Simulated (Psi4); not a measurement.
# SiO (SMILES O=[Si]): B3LYP/def2-TZVPPD, part 2 of 2

Psi4 1.11. The steps go on from the part before.

**3. The doublet cation at the same level**

job.in

```
memory 1600 MB

molecule molecule1 {
  1 2
  O     -1.21074753     0.43747160    -0.61227126
  Si     1.21074753    -0.43747160     0.61227126
  units bohr
  symmetry c1
  no_reorient
  no_com
}

set basis def2-TZVPPD
set reference uks
set puream true
set e_convergence 1e-09
set d_convergence 1e-08
set scf_type pk
set dft_radial_points 99
set dft_spherical_points 590
set maxiter 200

gradient("b3lyp")
```

On the command line:

```bash
psi4 -i job.in -o job.out -n 1
```

job.out:

```text
Psi4 1.11 release

gradient() will perform analytic gradient computation.

   => Loading Basis Set <=

    Name: DEF2-TZVPPD
    Role: ORBITAL
    Keyword: BASIS

         ---------------------------------------------------------
                                   SCF
                              UKS Reference
                        1 Threads,   1525 MiB Core
         ---------------------------------------------------------

  ==> Geometry <==

    Molecular point group: c1
    Full point group: C_inf_v

    Geometry (in Bohr), charge = 1, multiplicity = 2:

       Center              X                  Y                   Z               Mass
    ------------   -----------------  -----------------  -----------------  -----------------
         O           -1.210747530000     0.437471600000    -0.612271260000    15.994914619570
         SI           1.210747530000    -0.437471600000     0.612271260000    27.976926534650

  Running in c1 symmetry.

  Rotational constants: A = ************  B =      0.67369  C =      0.67369 [cm^-1]
  Rotational constants: A = ************  B =  20196.72127  C =  20196.72127 [MHz]
  Nuclear repulsion =   39.283332356482084

  Charge       = 1
  Multiplicity = 2
  Electrons    = 21
  Nalpha       = 11
  Nbeta        = 10

  ==> Algorithm <==

  SCF Algorithm Type is PK.
  DIIS enabled.
  MOM disabled.
  Fractional occupation disabled.
  Guess Type is SAD.
  Energy threshold   = 1.00e-09
  Density threshold  = 1.00e-08
  Integral threshold = 1.00e-12

  ==> Primary Basis <==

  Basis Set: DEF2-TZVPPD
    Blend: DEF2-TZVPPD
    Number of shells: 30
    Number of basis functions: 88
    Number of Cartesian functions: 101
    Spherical Harmonics?: true
    Max angular momentum: 3

  ==> DFT Potential <==

   => LibXC <=

    Version 7.1.2

   => Composite Functional: B3LYP <=

    B3LYP Hyb-GGA Exchange-Correlation Functional

    Deriv               =              1
    GGA                 =           TRUE
    Meta                =          FALSE

    Exchange Hybrid     =           TRUE
    MP2 Hybrid          =          FALSE

   => Exchange Functionals <=

    0.0800   Slater exchange
    0.7200         Becke 88

   => Exact (HF) Exchange <=

    0.2000               HF

   => Correlation Functionals <=

    0.1900   Vosko, Wilk & Nusair (VWN5_RPA)
    0.8100   Lee, Yang & Parr

   => LibXC Density Thresholds  <==

    XC_HYB_GGA_XC_B3LYP:  1.00E-15

   => Molecular Quadrature <=

    Radial Scheme          =       TREUTLER
    Pruning Scheme         =           NONE
    Nuclear Scheme         =       TREUTLER

    Blocking Scheme        =         OCTREE
    BS radius alpha        =              1
    Pruning alpha          =              1
    Radial Points          =             99
    Spherical Points       =            590
    Total Points           =         113630
    Total Blocks           =            930
    Max Points             =            256
    Max Functions          =             87
    Weights Tolerance      =       1.00E-15

  ==> Integral Setup <==

  Using in-core PK algorithm.
   Calculation information:
      Number of atoms:                   2
      Number of AO shells:              30
      Number of primitives:             52
      Number of atomic orbitals:       101
      Number of basis functions:        88

      Integral cutoff                 1.00e-12
      Number of threads:                 1

  Performing in-core PK
  Using 15338972 doubles for integral storage.
  We computed 106460 shell quartets total.
  Whereas there are 108345 unique shell quartets.

  ==> DiskJK: Disk-Based J/K Matrices <==

    J tasked:                  Yes
    K tasked:                  Yes
    wK tasked:                  No
    Memory [MiB]:              887
    Schwarz Cutoff:          1E-12

  Cached 100.0% of DFT collocation blocks in 0.251 [GiB].

  Minimum eigenvalue in the overlap matrix is 5.3048614674E-04.
  Reciprocal condition number of the overlap matrix is 1.0148901101E-04.
    Using symmetric orthogonalization.

  ==> Pre-Iterations <==

  SCF Guess: Superposition of Atomic Densities via on-the-fly atomic UHF (no occupation information).

   -------------------------
    Irrep   Nso     Nmo
   -------------------------
     A         88      88
   -------------------------
    Total      88      88
   -------------------------

  ==> Iterations <==

                        Total Energy        Delta E     RMS |[F,P]|

   @UKS iter SAD:  -364.19733385564621   -3.64197e+02   0.00000e+00
   @UKS iter   1:  -363.99653540596017    2.00798e-01   1.03022e-02 DIIS/ADIIS
   @UKS iter   2:  -358.35397822507622    5.64256e+00   3.06203e-02 DIIS/ADIIS
   @UKS iter   3:  -364.33513360982369   -5.98116e+00   3.37859e-03 DIIS/ADIIS
   @UKS iter   4:  -364.35195705649181   -1.68234e-02   1.93655e-03 DIIS/ADIIS
   @UKS iter   5:  -364.35827875772247   -6.32170e-03   1.46338e-03 DIIS/ADIIS
   @UKS iter   6:  -364.36591291109499   -7.63415e-03   1.46886e-04 DIIS/ADIIS
   @UKS iter   7:  -364.36599918895899   -8.62779e-05   1.91064e-05 DIIS
   @UKS iter   8:  -364.36600536853393   -6.17957e-06   1.05810e-05 DIIS
   @UKS iter   9:  -364.36600712186259   -1.75333e-06   1.12457e-05 DIIS
   @UKS iter  10:  -364.36600770604122   -5.84179e-07   7.62130e-07 DIIS
   @UKS iter  11:  -364.36600771448178   -8.44057e-09   2.24933e-07 DIIS
   @UKS iter  12:  -364.36600771496074   -4.78963e-10   5.48814e-08 DIIS
   @UKS iter  13:  -364.36600771498803   -2.72848e-11   6.25840e-09 DIIS
  Energy and wave function converged.

  ==> Post-Iterations <==

   Electrons on quadrature grid:
      Nalpha   =   10.9999999909 ; deviation = -9.120e-09
      Nbeta    =    9.9999999935 ; deviation = -6.454e-09
      Ntotal   =   20.9999999844 ; deviation = -1.557e-08

   @Spin Contamination Metric:   8.752348030E-03
   @S^2 Expected:                7.500000000E-01
   @S^2 Observed:                7.587523480E-01
   @S   Expected:                5.000000000E-01
   @S   Observed:                5.000000000E-01

    Orbital Energies [Eh]
    ---------------------

    Alpha Occupied:

       1A    -66.528664     2A    -19.474402     3A     -5.679843
       4A     -4.038161     5A     -4.037432     6A     -4.037432
       7A     -1.294624     8A     -0.790998     9A     -0.661398
      10A     -0.659903    11A     -0.659903

    Alpha Virtual:

      12A     -0.370937    13A     -0.370937    14A     -0.245705
      15A     -0.150436    16A     -0.118131    17A     -0.118131
      18A     -0.078455    19A     -0.078455    20A     -0.072807
      21A     -0.067583    22A     -0.067583    23A     -0.022849
      24A      0.040771    25A      0.056395    26A      0.056395
      27A      0.066508    28A      0.073851    29A      0.073851
      30A      0.126941    31A      0.126941    32A      0.181914
      33A      0.205767    34A      0.205767    35A      0.304186
      36A      0.304186    37A      0.346446    38A      0.390559
      39A      0.494754    40A      0.494754    41A      0.571284
      42A      0.683711    43A      0.686159    44A      0.686159
      45A      0.700644    46A      0.700644    47A      0.706058
      48A      0.706058    49A      0.800656    50A      0.802421
      51A      0.802421    52A      0.892247    53A      0.892247
      54A      1.107326    55A      1.164852    56A      1.164852
      57A      1.286237    58A      1.471470    59A      1.471470
      60A      1.786114    61A      1.786114    62A      1.970659
      63A      2.468157    64A      2.468157    65A      2.708699
      66A      3.383751    67A      3.968707    68A      3.968707
      69A      4.036067    70A      4.036067    71A      4.205465
      72A      4.830489    73A      4.830489    74A      4.877393
      75A      4.877393    76A      4.997576    77A      4.997576
      78A      5.082675    79A      5.764649    80A      5.764649
      81A      6.065243    82A      6.065245    83A      6.212355
      84A      6.290222    85A      6.290222    86A      6.555862
      87A     10.897165    88A     43.245308

    Beta Occupied:

       1A    -66.525728     2A    -19.459122     3A     -5.676366
       4A     -4.035569     5A     -4.035569     6A     -4.029315
       7A     -1.253197     8A     -0.718459     9A     -0.645874
      10A     -0.645874

    Beta Virtual:

      11A     -0.529360    12A     -0.350480    13A     -0.350480
      14A     -0.222920    15A     -0.145434    16A     -0.115246
      17A     -0.115246    18A     -0.077386    19A     -0.077386
      20A     -0.066210    21A     -0.063833    22A     -0.063833
      23A     -0.016588    24A      0.047113    25A      0.067272
      26A      0.067272    27A      0.076766    28A      0.077493
      29A      0.077493    30A      0.132334    31A      0.132334
      32A      0.187434    33A      0.208542    34A      0.208542
      35A      0.309240    36A      0.309240    37A      0.364605
      38A      0.398561    39A      0.500182    40A      0.500182
      41A      0.586849    42A      0.696981    43A      0.699848
      44A      0.699848    45A      0.707625    46A      0.707625
      47A      0.708627    48A      0.708627    49A      0.818579
      50A      0.818579    51A      0.826781    52A      0.909199
      53A      0.909199    54A      1.132164    55A      1.176642
      56A      1.176642    57A      1.313056    58A      1.477183
      59A      1.477183    60A      1.814496    61A      1.814496
      62A      2.009546    63A      2.479751    64A      2.479751
      65A      2.750318    66A      3.412090    67A      3.971716
      68A      3.971717    69A      4.043507    70A      4.043507
      71A      4.214581    72A      4.835349    73A      4.835349
      74A      4.903521    75A      4.903521    76A      5.035841
      77A      5.035841    78A      5.130357    79A      5.769695
      80A      5.769695    81A      6.076849    82A      6.076851
      83A      6.227917    84A      6.344198    85A      6.344198
      86A      6.627509    87A     10.904765    88A     43.261323

    Final Occupation by Irrep:
              A
    DOCC [    10 ]
    SOCC [     1 ]
    NA   [    11 ]
    NB   [    10 ]

  @UKS Final Energy:  -364.36600771498803

   => Energetics <=

    Nuclear Repulsion Energy =             39.2833323564820844
    One-Electron Energy =                -575.6036708902161081
    Two-Electron Energy =                 195.4818090410561808
    DFT Exchange-Correlation Energy =     -23.5274782223102008
    Empirical Dispersion Energy =           0.0000000000000000
    VV10 Nonlocal Energy =                  0.0000000000000000
    Total Energy =                       -364.3660077149880294

  UHF NO Occupations:
  HONO-2 :    9  A 1.9996814
  HONO-1 :   10  A 1.9964200
  HONO-0 :   11  A 1.0000000
  LUNO+0 :   12  A 0.0035800
  LUNO+1 :   13  A 0.0003186
  LUNO+2 :   14  A 0.0003186
  LUNO+3 :   15  A 0.0001637

Computation Completed

Properties will be evaluated at   0.000000,   0.000000,   0.000000 [a0]

Properties computed using the SCF density matrix

 Multipole Moments:

 ------------------------------------------------------------------------------------
     Multipole            Electronic (a.u.)      Nuclear  (a.u.)        Total (a.u.)
 ------------------------------------------------------------------------------------

 L = 1.  Multiply by 2.5417464519 to convert [e a0] to [Debye]
 Dipole X            :         -5.4673225            7.2644852            1.7971627
 Dipole Y            :          1.9754724           -2.6248296           -0.6493572
 Dipole Z            :         -2.7648080            3.6736276            0.9088196
 Magnitude           :                                                    2.1159895

 ------------------------------------------------------------------------------------

	total time  =          8 seconds =       0.13 minutes

         ------------------------------------------------------------
                                   SCF GRAD
         ------------------------------------------------------------

  ==> Geometry <==

    Molecular point group: c1
    Full point group: C_inf_v

    Geometry (in Bohr), charge = 1, multiplicity = 2:

       Center              X                  Y                   Z               Mass
    ------------   -----------------  -----------------  -----------------  -----------------
         O           -1.210747530000     0.437471600000    -0.612271260000    15.994914619570
         SI           1.210747530000    -0.437471600000     0.612271260000    27.976926534650

  Nuclear repulsion =   39.283332356482084

  ==> Basis Set <==

  Basis Set: DEF2-TZVPPD
    Blend: DEF2-TZVPPD
    Number of shells: 30
    Number of basis functions: 88
    Number of Cartesian functions: 101
    Spherical Harmonics?: true
    Max angular momentum: 3

  ==> DirectJKGrad: Integral-Direct SCF Gradients <==

    Gradient:                    1
    J tasked:                  Yes
    K tasked:                  Yes
    wK tasked:                  No
    Integrals threads:           1
    Schwarz Cutoff:          1E-12

  ==> DFT Potential <==

   => LibXC <=

    Version 7.1.2

   => Composite Functional: B3LYP <=

    B3LYP Hyb-GGA Exchange-Correlation Functional

    Deriv               =              1
    GGA                 =           TRUE
    Meta                =          FALSE

    Exchange Hybrid     =           TRUE
    MP2 Hybrid          =          FALSE

   => Exchange Functionals <=

    0.0800   Slater exchange
    0.7200         Becke 88

   => Exact (HF) Exchange <=

    0.2000               HF

   => Correlation Functionals <=

    0.1900   Vosko, Wilk & Nusair (VWN5_RPA)
    0.8100   Lee, Yang & Parr

   => LibXC Density Thresholds  <==

    XC_HYB_GGA_XC_B3LYP:  1.00E-15

   => Molecular Quadrature <=

    Radial Scheme          =       TREUTLER
    Pruning Scheme         =           NONE
    Nuclear Scheme         =       TREUTLER

    Blocking Scheme        =         OCTREE
    BS radius alpha        =              1
    Pruning alpha          =              1
    Radial Points          =             99
    Spherical Points       =            590
    Total Points           =         113630
    Total Blocks           =            930
    Max Points             =            256
    Max Functions          =             87
    Weights Tolerance      =       1.00E-15

  -Total Gradient:
     Atom            X                  Y                   Z
    ------   -----------------  -----------------  -----------------
       1        0.011295783572    -0.004081432706     0.005712242768
       2       -0.011294070710     0.004080813807    -0.005711376577

	total time  =          3 seconds =       0.05 minutes

    Psi4 run time: 0:00:11.42
```

Run time: 13 s. Hardware: 1 thread of AMD EPYC 7R43 (Zen 3), shared host; peak memory 0.58 GiB.

**4. Results**

The summary covers parts 1 to 2.

Level: B3LYP/def2-TZVPPD.

```
                                          quantity          value
                         singlet SiO: total energy  -364.78787 Eh
                        singlet SiO: dipole moment         3.19 D
                          singlet SiO: HOMO energy       -8.61 eV
                          singlet SiO: LUMO energy       -2.24 eV
                        singlet SiO: HOMO–LUMO gap        6.37 eV
             singlet SiO: largest force on an atom     0.246 eV/Å
                      doublet cation: total energy  -364.36601 Eh
doublet cation: HOMO energy (highest over α and β)      -17.58 eV
 doublet cation: LUMO energy (lowest over α and β)      -14.40 eV
                              doublet cation: ⟨S²⟩          0.759
          doublet cation: largest force on an atom     0.684 eV/Å
vertical ionisation energy (to the doublet cation)      11.479 eV
```

**Reading.** Removing an electron at fixed nuclei costs 11.48 eV (265 kcal/mol). The negative HOMO energy of the first species, 8.61 eV, lies 2.87 eV below that difference.
